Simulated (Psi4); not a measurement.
# UTPSS/cc-pVTZ run of SiH3 (silyl radical)

Aim: the energy change on altering one bond length of SiH3 (silyl radical) at UTPSS/cc-pVTZ, from 2 runs. 

Program for the calculation: Psi4 1.11.

## 1. Starting point

SiH3: 4 atoms, total charge 0, spin state doublet. As SMILES, `[SiH3]`. Geometry: relaxed at PBE0-D4/def2-TZVP.

Bond lengths: Si1–H2 1.486 Å, Si1–H3 1.486 Å, Si1–H4 1.486 Å. Angles: H2–Si1–H3 111.2°, H2–Si1–H4 111.2°, H3–Si1–H4 111.2°.

## 2. Energy and gradient at UTPSS/cc-pVTZ

h3si.inp

```
memory 1.6 GB

molecule geom {
  0 2
  Si     0.293780    -0.026900    -0.164030
  H      0.559150     0.665300     1.123900
  H     -0.224040    -1.401650     0.060130
  H     -0.628890     0.763250    -1.019990
  units angstrom
  symmetry c1
  no_reorient
  no_com
}

set {
  basis cc-pVTZ
  reference uks
  puream true
  e_convergence 1e-09
  d_convergence 1e-08
  scf_type pk
  dft_radial_points 99
  dft_spherical_points 590
  maxiter 100
}

gradient('tpss')
print_variables()
```

Started as:

```console
$ psi4 h3si.inp h3si.out -n 1
```

h3si.out:

```text
[...]
  Running in c1 symmetry.
[...]
  Nuclear repulsion =   15.603296005737016
[...]
  Multiplicity = 2
[...]
  Nalpha       = 9
  Nbeta        = 8
[...]
    Number of basis functions: 76
[...]
   @UKS iter   1:  -291.22633856842731   -2.95749e-01   3.83366e-03 DIIS/ADIIS
[...]
   @UKS iter   9:  -291.27048309989624   -3.58114e-11   5.79015e-09 DIIS
[...]
   @S^2 Observed:                7.527395550E-01
[...]
    Orbital Energies [Eh]
    ---------------------
    Alpha Occupied:
       1A    -65.702229     2A     -5.123983     3A     -3.502546
       4A     -3.496783     5A     -3.496782     6A     -0.499631
       7A     -0.330348     8A     -0.330346     9A     -0.200294
    Alpha Virtual:
      10A      0.015893    11A      0.015894    12A      0.025062
      13A      0.134770    14A      0.162655    15A      0.162655
      16A      0.179020    17A      0.179020    18A      0.221972
      19A      0.291723    20A      0.291724    21A      0.317861
      22A      0.367102    23A      0.535133    24A      0.535133
      25A      0.617675    26A      0.680107    27A      0.680107
[...]
  @UKS Final Energy:  -291.27048309989624
   => Energetics <=
    Nuclear Repulsion Energy =             15.6032960057370165
    One-Electron Energy =                -433.6349442075558045
    Two-Electron Energy =                 148.7678879248143744
    DFT Exchange-Correlation Energy =     -22.0067228228918417
    Empirical Dispersion Energy =           0.0000000000000000
    VV10 Nonlocal Energy =                  0.0000000000000000
    Total Energy =                       -291.2704830998962393
[...]
 Multipole Moments:
 ------------------------------------------------------------------------------------
     Multipole            Electronic (a.u.)      Nuclear  (a.u.)        Total (a.u.)
 ------------------------------------------------------------------------------------
 L = 1.  Multiply by 2.5417464519 to convert [e a0] to [Debye]
 Dipole X            :         -7.2153792            7.2171286            0.0017494
 Dipole Y            :          0.6606751           -0.6608372           -0.0001621
 Dipole Z            :          4.0286307           -4.0296142           -0.0009835
 Magnitude           :                                                    0.0020135
[...]
  -Total Gradient:
     Atom            X                  Y                   Z
    ------   -----------------  -----------------  -----------------
       1       -0.001556988302     0.000142238701     0.000868407218
       2        0.000351997119    -0.000214194279    -0.000560978268
       3        0.000551412260     0.000310694153    -0.000290724829
       4        0.000653940948    -0.000238618791    -0.000016902684
[...]
```

Wall time 21 s (1 thread of Intel Xeon 6975P-C (Granite Rapids), shared host); peak memory 1.1 GiB.

## 3. The distorted shape: the energy at UTPSS/cc-pVTZ

h3si.dat

```
memory 1600 MB

molecule mol {
  0 2
  Si     0.84875537     0.72861414    -0.43706531
  H      1.35023199     2.03668257     1.99676966
  H     -0.42337424    -2.64873462     0.11362923
  H     -0.89483823     2.22178124    -2.05459528
  units au
  symmetry c1
}

set basis cc-pVTZ
set reference uks
set puream true
set e_convergence 1e-09
set d_convergence 1e-08
set scf_type pk
set dft_radial_points 99
set dft_spherical_points 590
set maxiter 100

e = energy('tpss')
```

Started as:

```console
$ psi4 -n 1 h3si.dat h3si.out
```

h3si.out:

```text
[...]
  Running in c1 symmetry.
[...]
  Nuclear repulsion =   14.394970494229046
[...]
  Multiplicity = 2
[...]
  Nalpha       = 9
  Nbeta        = 8
[...]
    Number of basis functions: 76
[...]
   @UKS iter   1:  -291.19659918573581   -3.41695e-01   3.58503e-03 ADIIS/DIIS
[...]
   @UKS iter  12:  -291.23544852630567   -5.51381e-12   3.59756e-09 DIIS
[...]
   @S^2 Observed:                7.527508024E-01
[...]
    Orbital Energies [Eh]
    ---------------------
    Alpha Occupied:
       1A    -65.729094     2A     -5.145725     3A     -3.524293
       4A     -3.519713     5A     -3.518136     6A     -0.492553
       7A     -0.339273     8A     -0.295753     9A     -0.207128
    Alpha Virtual:
      10A     -0.049424    11A      0.013974    12A      0.016913
      13A      0.135811    14A      0.160388    15A      0.160920
      16A      0.173905    17A      0.182169    18A      0.218250
      19A      0.279630    20A      0.289783    21A      0.312076
      22A      0.333119    23A      0.462158    24A      0.530557
      25A      0.585264    26A      0.631683    27A      0.665384
[...]
  @UKS Final Energy:  -291.23544852630567
   => Energetics <=
    Nuclear Repulsion Energy =             14.3949704942290460
    One-Electron Energy =                -431.0368984330595481
    Two-Electron Energy =                 147.3298223701173697
    DFT Exchange-Correlation Energy =     -21.9233429575925243
    Empirical Dispersion Energy =           0.0000000000000000
    VV10 Nonlocal Energy =                  0.0000000000000000
    Total Energy =                       -291.2354485263056745
[...]
 Multipole Moments:
 ------------------------------------------------------------------------------------
     Multipole            Electronic (a.u.)      Nuclear  (a.u.)        Total (a.u.)
 ------------------------------------------------------------------------------------
 L = 1.  Multiply by 2.5417464519 to convert [e a0] to [Debye]
 Dipole X            :          1.1946784           -1.1246952            0.0699832
 Dipole Y            :          0.5171972           -0.2577121            0.2594851
 Dipole Z            :         -0.6384319            0.6114984           -0.0269334
 Magnitude           :                                                    0.2701029
[...]
```

Wall time 21 s (1 thread of Intel Xeon 6975P-C (Granite Rapids), shared host); peak memory 1 GiB.

## 4. Summary of results

At UTPSS/cc-pVTZ:

```
                                                          quantity          value
                                         first shape: total energy  -291.27048 Eh
                                        first shape: dipole moment         0.01 D
                   first shape: HOMO energy (highest over α and β)       -5.45 eV
                    first shape: LUMO energy (lowest over α and β)       -3.46 eV
                                                 first shape: ⟨S²⟩          0.753
                             first shape: largest force on an atom     0.092 eV/Å
                                     distorted shape: total energy  -291.23545 Eh
                                    distorted shape: dipole moment         0.69 D
               distorted shape: HOMO energy (highest over α and β)       -5.64 eV
                distorted shape: LUMO energy (lowest over α and β)       -3.65 eV
                                             distorted shape: ⟨S²⟩          0.753
energy change with the Si1–H3 bond stretched from 1.486 to 1.932 Å       0.953 eV
```

What this shows: With the Si1–H3 bond stretched from 1.486 to 1.932 Å the energy rises by 0.95 eV (22.0 kcal/mol). The first shape isn't relaxed at this level, so the change isn't measured from a minimum.
